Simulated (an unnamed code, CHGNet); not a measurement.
Elastic constant C44 (GPa) of 25 elemental solids other than molecular ones, computed with the machine-learned potential CHGNet-r²SCAN (trained on r²SCAN data) and with PBE (unnamed code, plane waves, PAW). The set holds measured phases with no doubt noted on the run or the magnetic state but for the caveats below. 6 more of the class have both values but aren't in it, for one of these reasons: built or high-temperature cells, doubts on the run or the magnetic state, unlike cells, values of zero, layered or molecular crystals. Solids without a value at one level (not run, failed, or a magnetic order lost), or held back for tests, aren't counted.

All rows, in order of the shift (worked out from unrounded values):

```
solid                 CHGNet-r²SCAN   PBE  shift (%)
--------------------  -------------  ----  ---------
bcc K                          2.49  2.77      +11.3
fcc Sr                         8.51  9.95      +16.9
fcc Cu                         59.3  80.6        +36
fcc Al                         18.2  27.7        +52
bcc Na                         4.05  6.30        +56
fcc Ca                         8.93  14.6        +63
fcc Ag                         23.7  42.2        +78
hcp Tl                         3.68  7.22        +96
diamond                         282   558        +98
fcc Ni                         64.4   133       +107
bcc Li                         5.58  11.6       +108
hcp Sc                         12.7  29.6       +133
hcp Mg                         7.48  18.4       +146
white tin (β-Sn)               6.96  19.4       +178
diamond-structure Si           23.0  74.2       +222
hcp Zr                         8.09  26.6       +228
hcp Ti                         11.7  44.3       +279
hcp Co                         24.0  98.3       +310
hcp Be                         40.5   168       +316
α-phase Ga                     8.59  35.9       +318
hcp Os                         50.2   258       +413
fcc Ir                         48.4   256       +429
hcp Y                          2.84  25.4       +792
hcp Cd                         0.92  8.52       +821
fcc Pb                         1.67  16.6       +897
```

The shift from CHGNet-r²SCAN to PBE has a median of +146 %, and eight in ten lie between +42 % and +647 %; PBE is the larger in 25 of 25. Each level is at its own cell, so the shift holds the change of volume too.

The unnamed code's runs of these crystals have no spin polarisation, but for hcp Co, fcc Ni.

Density-functional runs with spin start from parallel moments for hcp Co, parallel moments for fcc Ni.

Spin–orbit coupling is left out, also for the solids with elements from indium on (hcp Os, white tin (β-Sn), hcp Tl, fcc Ir, fcc Pb); its size isn't shown.

Each level is taken at its own relaxed cell. The unnamed code's density-functional and Hartree–Fock values are scalar-relativistic unless marked +SOC, with PAW data made under PBE.
